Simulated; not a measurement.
Molecular dynamics of BFH5P

Input:

```yaml
crystal:
  periodic: [false, false, false]
  atoms:
    - { symbol: B, position_ang: [0.173484, -0.287175, 0.216893] }
    - { symbol: H, position_ang: [-0.387731, 0.360942, 1.210484] }
    - { symbol: H, position_ang: [1.320403, 0.109746, 0.298922] }
    - { symbol: F, position_ang: [-0.557981, -0.206822, -0.932927] }
    - { symbol: P, position_ang: [0.569059, -2.301528, 0.881384] }
    - { symbol: H, position_ang: [-0.759719, -2.854054, 0.747581] }
    - { symbol: H, position_ang: [0.824883, -2.477417, -0.523449] }
    - { symbol: H, position_ang: [-0.397999, -0.766092, 1.278412] }
basis:
  gaussian: { orbitals: def2-SVP }
hamiltonian:
  xc: pbe
  dispersion: d4
md:
  timestep: 0.5
  n_steps: 200
  ensemble: nve
  temperature: 100.0
  initial_velocities: maxwell_boltzmann
  seed: 3411
```

Launched with:

```bash
$ dft run input.yaml --threads 1 --pin off --max-ram 2048MiB --backend cpu --events-out ev --progress --plain --runs-dir out
```

It starts at the highest image of a converged band, a first-order saddle point between two minima.

Output, in part (step lines, the closing report, with atoms numbered from 0):

```
md step     0: t =     0.00 fs  T =   100.0 K  F+E_penalty+E_count = -12749.08179999 eV  E_kin = 0.077556 eV  conserved = -12749.00424399 eV  (25 SCF iters)
md step     1: t =     0.50 fs  T =    99.1 K  F+E_penalty+E_count = -12749.08111742 eV  E_kin = 0.076880 eV  conserved = -12749.00423705 eV  (28 SCF iters)
md step     2: t =     1.00 fs  T =    96.6 K  F+E_penalty+E_count = -12749.07914227 eV  E_kin = 0.074924 eV  conserved = -12749.00421812 eV  (28 SCF iters)
md step     3: t =     1.50 fs  T =    92.8 K  F+E_penalty+E_count = -12749.07616999 eV  E_kin = 0.071979 eV  conserved = -12749.00419063 eV  (27 SCF iters)
md step     4: t =     2.00 fs  T =    88.3 K  F+E_penalty+E_count = -12749.07262991 eV  E_kin = 0.068470 eV  conserved = -12749.00416014 eV  (28 SCF iters)
md step     5: t =     2.50 fs  T =    83.6 K  F+E_penalty+E_count = -12749.06899818 eV  E_kin = 0.064865 eV  conserved = -12749.00413308 eV  (28 SCF iters)
md step     6: t =     3.00 fs  T =    79.4 K  F+E_penalty+E_count = -12749.06569725 eV  E_kin = 0.061582 eV  conserved = -12749.00411519 eV  (29 SCF iters)
md step     7: t =     3.50 fs  T =    75.9 K  F+E_penalty+E_count = -12749.06300774 eV  E_kin = 0.058898 eV  conserved = -12749.00410958 eV  (29 SCF iters)
[... lines left out ...]
Total energy: -12749.68823433 eV, -468.5424005624 hartree
Atom 0 at    -0.152100     1.291909    -0.388061 Å, force     0.644002    -0.799905    -0.432828 eV/Å
Atom 1 at    -0.987599     1.979085     0.139477 Å, force    -0.369060     0.027289     0.062787 eV/Å
Atom 2 at     1.034806     1.597020    -0.460697 Å, force    -0.209536     0.015441     0.012023 eV/Å
Atom 3 at    -0.480359     0.104394    -0.930345 Å, force    -0.052769     0.713304     0.378397 eV/Å
Atom 4 at     0.648188    -2.998630     1.086533 Å, force    -0.207709     0.184701     0.347407 eV/Å
Atom 5 at     0.797633    -4.293781     1.704585 Å, force    -0.012015     0.022758    -0.007822 eV/Å
Atom 6 at    -0.046671    -3.548172    -0.034587 Å, force    -0.105763    -0.091121    -0.190256 eV/Å
Atom 7 at    -0.601179    -2.740616     1.798354 Å, force     0.312850    -0.072466    -0.169706 eV/Å
Dipole moment:    -0.119415    -0.025733     0.049361 e Å
```

The steps, from the saved trajectory:

| time (fs) | T (K) | potential energy less start (eV) | conserved less start (meV/atom) |
| --- | --- | --- | --- |
| 0 | 100 | 0.000 | 0.00 |
| 3 | 79 | 0.016 | 0.02 |
| 6 | 67 | 0.025 | 0.01 |
| 9 | 58 | 0.033 | 0.02 |
| 12 | 102 | -0.001 | 0.02 |
| 15 | 190 | -0.070 | 0.01 |
| 18 | 289 | -0.146 | 0.00 |
| 21 | 361 | -0.202 | 0.01 |
| 24 | 475 | -0.291 | -0.01 |
| 27 | 566 | -0.361 | -0.02 |
| 30 | 571 | -0.365 | 0.02 |
| 33 | 648 | -0.425 | -0.01 |
| 36 | 671 | -0.443 | -0.01 |
| 39 | 673 | -0.444 | 0.02 |
| 42 | 743 | -0.499 | -0.02 |
| 45 | 729 | -0.488 | 0.02 |
| 48 | 790 | -0.535 | -0.01 |
| 51 | 796 | -0.540 | -0.01 |
| 54 | 795 | -0.539 | 0.01 |
| 57 | 844 | -0.577 | -0.02 |
| 60 | 823 | -0.561 | 0.03 |
| 63 | 888 | -0.612 | -0.02 |
| 66 | 866 | -0.594 | 0.01 |
| 69 | 883 | -0.608 | -0.01 |
| 72 | 883 | -0.608 | -0.01 |
| 75 | 850 | -0.581 | 0.03 |
| 78 | 906 | -0.626 | -0.03 |
| 81 | 871 | -0.597 | 0.03 |
| 84 | 908 | -0.627 | -0.03 |
| 87 | 862 | -0.591 | 0.01 |
| 90 | 845 | -0.578 | 0.02 |
| 93 | 888 | -0.612 | -0.03 |
| 96 | 851 | -0.582 | 0.03 |
| 99 | 891 | -0.614 | -0.03 |

All steps were run. The conserved energy stayed within 0.036 meV per atom of its start (net change -0.023 meV per atom), so the integration is sound. The kinetic energy rose, since the run started high on the potential surface and went downhill. It ends in pieces (BFH2 + H3P), so much of that is their flight and rotation, not heat. A run of 0.1 ps of so small a system gives no equilibrium averages. The orbitals stay closed-shell, which can raise the energy where a bond breaks towards radicals; this wasn't checked here.

Between its relaxed ends the band would form B1–P5, H2–H8 and break B1–H2, P5–H8. These pairs go: B1–P5 2.16 → 4.61 Å, H2–H8 1.13 → 5.02 Å, B1–H2 1.31 → 1.20 Å, P5–H8 1.86 → 1.46 Å. In the last frame they stand as before the step (other bonds may differ from the relaxed reactants and products). Also parted: B1–H8 1.30 → 4.61 Å. It ends as BFH2 + H3P. Pairs count as bonded within 1.25 times the sum of covalent radii (0.12 Å more for H–H).

Last frame:

```xyz
8
Properties=species:S:1:pos:R:3
B -0.152 1.292 -0.388
H -0.988 1.979 0.140
H 1.035 1.597 -0.461
F -0.480 0.104 -0.930
P 0.648 -2.999 1.087
H 0.798 -4.294 1.705
H -0.047 -3.548 -0.035
H -0.601 -2.741 1.798
```

Time of the run: 2.5 min on 1 thread of Intel(R) Xeon(R) 6975P-C (Granite Rapids), with other jobs on the host, peak memory 0.14 GiB.
